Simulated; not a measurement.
# Molecular dynamics of C$_{2}$H$_{2}$Li, charge +1

The input (input.yaml):

```yaml
crystal:
  periodic: [false, false, false]
  atoms:
    - { symbol: Li, position_ang: [-2.443668, 0.674236, -0.859137] }
    - { symbol: C, position_ang: [-0.531828, 0.145488, -0.186211] }
    - { symbol: C, position_ang: [0.64144, -0.177854, 0.22571] }
    - { symbol: H, position_ang: [0.91114, -1.228938, 0.434034] }
    - { symbol: H, position_ang: [1.422916, 0.587069, 0.385594] }
total_charge: 1
basis:
  gaussian: { orbitals: def2-SVP }
hamiltonian:
  xc: r2scan
  dispersion: d4
md:
  timestep: 0.5
  n_steps: 150
  ensemble: nve
  temperature: 300.0
  initial_velocities: maxwell_boltzmann
  seed: 932210
```

Run as:

```bash
$ dft run input.yaml --threads 1 --pin off --max-ram 2048MiB --backend cpu --events-out ev --progress --plain --runs-dir out
```

It starts from a relaxed structure.

Output, in part (step lines, the closing report, with atoms numbered from 0; the dipole of an ion depends on the origin):

```
md step     0: t =     0.00 fs  T =   300.0 K  F+E_penalty+E_count = -2298.87425105 eV  E_kin = 0.116334 eV  conserved = -2298.75791705 eV  (24 SCF iters)
[... lines left out ...]
Total energy: -2298.81272861 eV, -84.4798095851 hartree
Atom 0 at    -2.427215     0.717829    -0.856625 Å, force    -0.000123     0.030453    -0.009003 eV/Å
Atom 1 at    -0.538037     0.123970    -0.184294 Å, force     0.297587    -0.303921     0.031955 eV/Å
Atom 2 at     0.637138    -0.205667     0.215141 Å, force    -0.286275    -1.485390     0.446570 eV/Å
Atom 3 at     1.207178    -1.107402     0.586290 Å, force    -0.596919     0.755342    -0.495245 eV/Å
Atom 4 at     1.138850     0.753221     0.319135 Å, force     0.585730     1.003516     0.025722 eV/Å
Dipole moment:    -1.187992     0.397722    -0.397895 e Å
```

The steps, from the saved trajectory:

```csv
time (fs),T (K),potential energy less start (eV),conserved less start (meV/atom)
0.0,300,0.000,0.00
2.5,110,0.075,0.26
5.0,193,0.042,0.10
7.5,108,0.076,0.22
10.0,205,0.037,0.05
12.5,123,0.070,0.20
15.0,136,0.064,0.19
17.5,207,0.036,0.06
20.0,129,0.067,0.18
22.5,163,0.054,0.12
25.0,70,0.090,0.26
27.5,248,0.020,0.00
30.0,83,0.085,0.30
32.5,197,0.040,0.04
35.0,55,0.096,0.26
37.5,210,0.035,0.04
40.0,90,0.083,0.28
42.5,219,0.032,0.04
45.0,126,0.068,0.22
47.5,186,0.045,0.11
50.0,94,0.081,0.20
52.5,145,0.061,0.07
55.0,115,0.073,0.19
57.5,156,0.057,0.14
60.0,130,0.067,0.15
62.5,163,0.054,0.09
65.0,121,0.070,0.19
67.5,130,0.067,0.15
70.0,126,0.068,0.13
72.5,163,0.054,0.12
75.0,143,0.062,0.16
```

All steps were run. The conserved energy stayed within 0.31 meV per atom of its start (net change 0.16 meV per atom), so the integration is sound. Over the second half the temperature averaged 0.48 of the 300 K drawn at the start: a run that starts near a minimum puts about half its kinetic energy into the potential. A run of 0.075 ps of so small a system gives no equilibrium averages.

The same pairs are bonded in the first frame and the last. Pairs count as bonded within 1.25 times the sum of covalent radii (0.12 Å more for H–H).

Last frame:

```xyz
5
Properties=species:S:1:pos:R:3
Li -2.427 0.718 -0.857
C -0.538 0.124 -0.184
C 0.637 -0.206 0.215
H 1.207 -1.107 0.586
H 1.139 0.753 0.319
```

Run time: 5.5 min on 1 thread of Intel(R) Xeon(R) Platinum 8259CL CPU @ 2.50GHz (Skylake/Cascade Lake) (shared host), peak memory 0.13 GiB.
